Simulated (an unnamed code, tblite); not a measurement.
CnHm (charge +1): vertical EA (eV) at several levels, gas phase, relaxed structures; the unnamed code, xTB through tblite. Clusters are the lowest isomers that short searches found in that spin, judged at the geometry's level. Raw xTB energies of ions are shifted by several eV. Singlets are spin-restricted. The spins of the ions were chosen, not always searched. The structures are stationary points that may keep the symmetry of their start.

| species | state | geometry | GFN1-xTB | PBE-D4/def2-TZVP | r2SCAN-D4/def2-TZVP | PBE0-D4/def2-TZVP |
| --- | --- | --- | --- | --- | --- | --- |
| C2H3⁺ | singlet to doublet | PBE0-D4/def2-TZVP | 13.46 | 8.40 | 8.53 | 8.49 |
| C4H2⁺ | doublet to singlet | PBE-D4/def2-TZVP | 15.40 | 9.69 | 9.61 | 9.70 |
| C4H5⁺ | singlet to doublet | PBE-D4/def2-SVP | 10.68 | 5.05 | 5.06 | 5.01 |

Over the 3 species that have every level, the mean is 13.18 at GFN1-xTB, 7.72 at PBE-D4/def2-TZVP, 7.73 at r2SCAN-D4/def2-TZVP, 7.73 at PBE0-D4/def2-TZVP.

The unnamed code was a development build.
